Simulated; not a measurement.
Input for the program: R-B2PLYP/def2-TZVPPD on NH3 (SMILES N) with ghost functions. Files ending in .json are basis or fitting sets from the Basis Set Exchange.

Input:
```yaml
crystal:
  periodic: [false, false, false]
  atoms:
    - {symbol: N, position_ang: [0.01522322, -0.00224475, -0.13802728]}
    - {symbol: H, position_ang: [-0.71300871, 0.61806576, -0.47296942]}
    - {symbol: H, position_ang: [0.89789972, 0.34402507, -0.49617708]}
    - {symbol: H, position_ang: [-0.14559084, -0.91232292, -0.55419199]}
basis:
  gaussian:
    orbitals: def2-TZVPPD.json
    ghost_atoms:
      - {symbol: H, position_ang: [0.02112484, -0.16024289, 2.47263890]}
      - {symbol: H, position_ang: [0.02149330, -0.20912287, 3.21902416]}
hamiltonian:
  xc: {name: B2PLYP}
magnetization: {spin_polarized: false}
correlation: {electrons: outside_noble_gas}
scf: {lower_state_search: off}
```

The head of its log:

```
WARN dft: RAYON_NUM_THREADS=1 ignored (pool sized by the plan → 1); use --threads N
Functional definition: B2PLYP
these checks for a lower state are left out or cut short: stability, starts, cluster_reference, orbital_swaps, neighbouring_geometries, increment
integrals: 0.07 GiB planned
670 factors; integrals over basis functions are off by at most 9.3e-4 eV
mean field: 0.27 GiB planned
mean field evaluation 1: about -1532.7214 eV, gradient 4.5e1 eV
mean field evaluation 2: about -1532.7214 eV, gradient 4.5e1 eV
mean field evaluation 4: about -1536.4110 eV, gradient 1.5e0 eV
mean field evaluation 8: about -1536.4168 eV, gradient 1.8e-2 eV
mean field evaluation 16: about -1536.4168 eV, gradient 1.8e-6 eV
mean field -1536.41683195 eV, -56.4622771535 hartree, gradient 1.8e-6 eV, S^2 0.000000; 0 other end points of the search recorded, 0 dependent functions left out
1 core orbitals not correlated
reference -1536.41694144 eV, -56.4622811772 hartree; 4, 4 occupied and 117, 117 virtual orbitals, 670 factors
```

**Question.** Give the final energy of this run.

**Answer.** -56.5387 hartree.
